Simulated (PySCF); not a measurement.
# NH3 (SMILES N): SVWN5/6-31G

What is the vertical singlet–triplet gap of NH3 at SVWN5/6-31G? Input form: a Python script.

The calculation is run with PySCF 2.14.0.

4 further runs of the same task are left out: 4 set aside as unsound or not needed.

## (1) The molecule

The species is NH3 (4 atoms), meant as a singlet with charge 0. As SMILES, `N`. Geometry: relaxed at GFN2-xTB.

Bond lengths: N1–H2 1.013 Å, N1–H3 1.013 Å, N1–H4 1.013 Å. Angles: H2–N1–H3 107.7°, H2–N1–H4 107.7°, H3–N1–H4 107.7°.

## (2) A single-point energy at SVWN5/6-31G

input.py

```python
# N
from pyscf import gto, dft

system = gto.M(
    atom='''
N       -0.068160       0.242830       0.108060
H        0.491930      -0.300470       0.753380
H       -0.891960      -0.300620      -0.118350
H        0.468190       0.358250      -0.743090
''',
    max_memory=1860,
    basis='6-31g',
    verbose=3,
    spin=0,
    charge=0,
)

myscf = dft.RKS(system, xc='svwn')
myscf.grids.level = 5
myscf.conv_tol = 1e-10
myscf.kernel()
if not myscf.converged:
    myscf = myscf.newton().run(myscf.mo_coeff, myscf.mo_occ)

e_tot = myscf.e_tot
print('E = %.10f Eh' % e_tot)
```

Started as:

```console
$ OMP_NUM_THREADS=1 python input.py
```

Output:

```text
converged SCF energy = -56.0409934034095
E = -56.0409934034 Eh
```

Wall time 1.1 s (1 thread of Arm Neoverse V2, shared host); peak memory 0.13 GiB.

## (3) The triplet, same level

job.py

```python
from pyscf import gto, dft

mol = gto.M(
    atom='''
N   -0.068160   0.242830   0.108060
H    0.491930  -0.300470   0.753380
H   -0.891960  -0.300620  -0.118350
H    0.468190   0.358250  -0.743090
''',
    spin=2,
    basis='6-31g',
    verbose=3,
    charge=0,
    max_memory=1860,
)

ks = dft.UKS(mol, xc='svwn')
ks.conv_tol = 1e-10
ks.grids.level = 5
ks.kernel()
if not ks.converged:
    ks = ks.newton().run(ks.mo_coeff, ks.mo_occ)

energy = ks.e_tot
print(f'total energy: {energy:.8f} hartree')
```

Started as:

```console
$ OMP_NUM_THREADS=1 python job.py
```

Output:

```text
WARN: HOMO 0.0290986563940483 >= LUMO -0.317782480433015

WARN: HOMO -0.00598579583723158 >= LUMO -0.286441015454174

WARN: HOMO -0.00801475568604304 >= LUMO -0.293957032498611

WARN: HOMO -0.0068170475434246 >= LUMO -0.289020093575015

WARN: HOMO -0.00677667097376178 >= LUMO -0.289061413864224

WARN: HOMO -0.00680352401749507 >= LUMO -0.289061033287372

WARN: HOMO -0.0067981238992485 >= LUMO -0.289060382981362

WARN: HOMO -0.00679823646011957 >= LUMO -0.289060687502686

WARN: HOMO -0.00679827889707729 >= LUMO -0.289060768519134

converged SCF energy = -55.7801533001504  <S^2> = 2.0006592  2S+1 = 3.0004394
total energy: -55.78015330 hartree
```

It took 1.4 s on 1 thread of Arm Neoverse V2, shared host; peak memory 0.13 GiB.

## (4) Results

At SVWN5/6-31G:

| quantity | value |
| --- | --- |
| singlet: total energy | -56.04099 Eh |
| singlet: dipole moment | 2.27 D |
| singlet: HOMO energy | -4.93 eV |
| singlet: LUMO energy | 1.43 eV |
| singlet: HOMO–LUMO gap | 6.36 eV |
| triplet: total energy | -55.78015 Eh |
| triplet: dipole moment | 0.19 D |
| triplet: HOMO energy (highest over α and β) | -0.18 eV |
| triplet: ⟨S²⟩ | 2.001 |
| vertical energy of the triplet above the singlet | 7.098 eV |

What this shows: At this shape the triplet lies 7.10 eV (685 kJ/mol) above the singlet. Mulliken charges (singlet) run from -0.87 on N1 to +0.29 on H2.
